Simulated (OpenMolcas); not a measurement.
# A workflow on SiS (SMILES [Si-]#[S+]), part 2 of 2

OpenMolcas 26.06. Earlier steps stand in the parts before.

### Step 5. The energy at SC-NEVPT2(4,4)/STO-3G (run 4)

The input, step4.input:

```
* SSi NEVPT2

&GATEWAY
  BASLIB=$CurrDir
  COORD
  2
  angstrom
  Si       0.000000       0.000000      -1.929279
  S        0.000000       0.000000       1.929321
  BASIS=STO-3G
  GROUP=NoSym

&SEWARD

&RASSCF
  FILEORB=$CurrDir/step2.RasOrb
  SPIN=1
  NACTEL=4 0 0
  INACTIVE=13
  RAS2=4
  ORBLISTING=Nothing
  ORBAPPEAR=Compact

&CASPT2
  SC-NEVPT2
  FROZEN=10
```

The basis set STO-3G is read from a file made from the Basis Set Exchange's data (not shown).

Started as:

```console
export MOLCAS_MEM=1860
pymolcas step4.input > step4.log
```

What it wrote, cut to the lines that bear on the results:

```text
--- Start Module: gateway ---
[...]
--- Stop Module: gateway /rc=_RC_ALL_IS_WELL_ ---
[...]
      Basis functions           18
[...]
--- Start Module: rasscf ---
[...]
      Number of active orbitals                  4
[...]
      Spin quantum number                      0.0
[...]
      Active orbitals                            4
[...]
      Number of CSFs                            20
[...]
      Number of root(s) required                 1
[...]
      Convergence after  4 iterations
[...]
      printout of CI-coefficients larger than  0.05 for root  1
      energy=    -678.597830
      conf/sym  1111     Coeff  Weight
             1  2200   0.44235 0.19567
             6  2020  -0.43293 0.18743
            10  udud   0.43286 0.18737
            14  0202  -0.43293 0.18743
            15  uudd  -0.24969 0.06234
            20  0022   0.42398 0.17976
      Natural orbitals and occupation numbers for root  1
      sym 1:   1.015916   1.015916   0.984084   0.984084
      ************************************************************************************************************************
      *                                                    Final results                                                     *
[...]
::    RASSCF root number  1 Total energy:   -678.59782973
[...]
      Total electronic charge=   30.000000
      Total            charge=   -0.000000
[...]
      Dipole Moment (debye):
      Origin of the operator (angstrom)=    0.0000    0.0000    0.1286
                   X= -2.0700E-05               Y=  9.8366E-06               Z=  1.0163E-01           Total=  1.0163E-01
      Quadrupole Moment (debye*angstrom):
[...]
--- Stop Module: rasscf /rc=_RC_ALL_IS_WELL_ ---
--- Start Module: caspt2 ---
[...]
 ###    WARNING: User changed nr of frozen orbitals.                         ###
 ###############################################################################
[...]
      E2 (Variational):          -0.0073417651
[...]
      E2 (Variational):          -0.0073413699
      Total energy:            -678.6051710981
[...]
      Reference weight:           0.99468
[...]
::    SC-NEVPT2 Root  1     Total energy:   -678.60517110
[...]
--- Stop Module: caspt2 /rc=_RC_ALL_IS_WELL_ ---
[...]
```

Run time: 1.6 s. Hardware: 1 thread of Arm Neoverse V1, shared host; peak memory 0.37 GiB.

### Step 6. The energy at MRCI(4,4)/STO-3G (run 5)

The input, step5.input:

```
&GATEWAY
BasLib=$CurrDir
Coord
2
angstrom
Si       0.000000       0.000000      -1.929279
S        0.000000       0.000000       1.929321
Basis=STO-3G
Group=NoSym
&SEWARD
&RASSCF
FileOrb=$CurrDir/step2.RasOrb
Spin=1
Nactel=4 0 0
Inactive=13
Ras2=4
OrbListing=Nothing
OrbAppear=Compact
&MOTRA
LumOrb
Frozen=10
&GUGA
Electrons=10
Spin=1
Inactive=3
Active=4
CIAll=1
&MRCI
SDCI
```

The basis set STO-3G is read from a file made from the Basis Set Exchange's data (not shown).

Started as:

```console
export MOLCAS_MEM=1860
pymolcas step5.input > step5.log
```

What it wrote, cut to the lines that bear on the results:

```text
--- Start Module: gateway ---
[...]
--- Stop Module: gateway /rc=_RC_ALL_IS_WELL_ ---
[...]
      Basis functions           18
[...]
      Number of active orbitals                  4
[...]
      Spin quantum number                      0.0
[...]
      Active orbitals                            4
[...]
      Number of CSFs                            20
[...]
      Number of root(s) required                 1
[...]
      Convergence after  4 iterations
[...]
      printout of CI-coefficients larger than  0.05 for root  1
      energy=    -678.597830
      conf/sym  1111     Coeff  Weight
             1  2200   0.44235 0.19567
             6  2020  -0.43293 0.18743
            10  udud   0.43286 0.18737
            14  0202  -0.43293 0.18743
            15  uudd  -0.24969 0.06234
            20  0022   0.42398 0.17976
      Natural orbitals and occupation numbers for root  1
      sym 1:   1.015916   1.015916   0.984084   0.984084
      ************************************************************************************************************************
      *                                                    Final results                                                     *
[...]
::    RASSCF root number  1 Total energy:   -678.59782973
[...]
      Dipole Moment (debye):
      Origin of the operator (angstrom)=    0.0000    0.0000    0.1286
                   X= -2.0700E-05               Y=  9.8366E-06               Z=  1.0163E-01           Total=  1.0163E-01
      Quadrupole Moment (debye*angstrom):
[...]
      *** WARNING: Default frozen orbitals is overwritten by user input.
      *** Default values:   7
[...]
--- Start Module: guga ---
[...]
--- Stop Module: guga /rc=_RC_ALL_IS_WELL_ ---
--- Start Module: mrci ---
[...]
       (But an ACPF correction will be computed)
       USE THE DEFAULT ACPF G-VALUE GFAC=  0.20000000000000001
[...]
                      CI ENERGY:  -678.61132944
[...]
                ACPF CORRECTION:    -0.00025137
[...]
      Total electronic charge=   30.000000
      Total            charge=   -0.000000
[...]
     ACPF CORRECTION:     -0.00025137
[...]
  CI State   1     Total energy:   -678.61132944     QDav:     -0.00031569     QACPF:     -0.00025137
[...]
--- Stop Module: mrci /rc=_RC_ALL_IS_WELL_ ---
[...]
```

Wall time 1.9 s (1 thread of Arm Neoverse V1, shared host); peak memory 0.37 GiB.

### Step 7. What came out

What follows sums up all 2 parts.

| quantity | value |
| --- | --- |
| run 1, UHF/STO-3G: total energy | -678.59786 Eh |
| run 1, UHF/STO-3G: dipole moment | 0.11 D |
| run 1, UHF/STO-3G: HOMO energy | -3.62 eV |
| run 1, UHF/STO-3G: LUMO energy | 6.81 eV |
| run 1, UHF/STO-3G: HOMO–LUMO gap | 10.43 eV |
| run 1, UHF/STO-3G: ⟨S²⟩ | 2.000 |
| run 2, CASSCF(4,4)/STO-3G: total energy | -678.59783 Eh |
| run 2, CASSCF(4,4)/STO-3G: dipole moment (CASSCF density) | 0.10 D |
| run 4, SC-NEVPT2(4,4)/STO-3G: total energy | -678.60517 Eh |
| run 4, SC-NEVPT2(4,4)/STO-3G: dipole moment (CASSCF density) | 0.10 D |
| run 5, MRCI(4,4)/STO-3G: total energy | -678.61133 Eh |
| run 5, MRCI(4,4)/STO-3G: dipole moment (CASSCF density) | 0.10 D |
| run 3, CASPT2(4,4)/STO-3G | no result (crashed) |

**Reading.** ⟨S²⟩ (run 1, UHF/STO-3G) is 2.00 where a pure singlet has 0.00: the reference is spin-contaminated. 1 of the 5 runs did not end normally.
